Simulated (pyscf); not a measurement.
Thermochemistry of product channels of `[F][CH]([F])[O][SiH2][O][SiH3]` on the singlet surface, in eV, from ωB97M-D3(BJ)/def2-TZVP energies (ideal gas, 1 atm, RRHO with modes under 100 cm⁻¹ raised to 100, one conformer, R ln 2 for chiral ones without a mode under 150 cm⁻¹). Optimised with ωB97X-D3(BJ)/def2-SVP in PySCF.

```csv
products,ΔE,ΔH(298 K),ΔG(298 K),ΔG(1200 K)
`[O]=[C]([F])[F]` + `[SiH3][O][SiH3]`,+1.79,+1.62,+1.06,?
`[O]=[CH][F]` + `[F][SiH2][O][SiH3]`,?,-0.24,-0.81,-2.47
```

Question: Complete the blanks.

Answer: 
- `[O]=[C]([F])[F]` + `[SiH3][O][SiH3]`, ΔG(1200 K): -0.58
- `[O]=[CH][F]` + `[F][SiH2][O][SiH3]`, ΔE: -0.14

The channel to O=C(F)–F + H₃Si–O–SiH₃ turns favourable between 298 and 1200 K (ΔG from +1.06 eV to -0.58 eV).

These are energies of the channels, which say nothing of barriers.
